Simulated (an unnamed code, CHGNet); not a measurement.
**How the volume per atom of 1T (CdI2-type) SnSe₂ moves with the method**

No measured value is listed here.

| level (code) | value (Å³/atom) |
|---|---|
| CHGNet-r²SCAN | 27.30 |
| LDA (unnamed code) | 24.57 |
| PBE (unnamed code) | 30.40 |
| PBE-D3(BJ) (unnamed code) | 25.57 |
| r²SCAN-D4 (unnamed code) | 26.59 |
| r²SCAN+rVV10 (unnamed code) | 26.33 |
| HSE06-D3(BJ) (unnamed code) | 24.62 |

LDA: LDA has no dispersion term either, though it tends to give short spacings of layers, chains or molecules. PBE: for a layered or molecular solid the relaxed cell lies over 5 % above the published volume, where the minimum can be shallow. PBE: the cell comes from a level without a dispersion term, which matters for the spacing of layers, chains or molecules. Cutoffs and k meshes differ between the levels. The unnamed code's density-functional and Hartree–Fock values are scalar-relativistic unless marked +SOC, with PAW data made under PBE.

Machine-learned potentials (CHGNet-r²SCAN) are trained on DFT data: a solid inside that data is no test of them.

The unnamed code is a program for electronic structure.
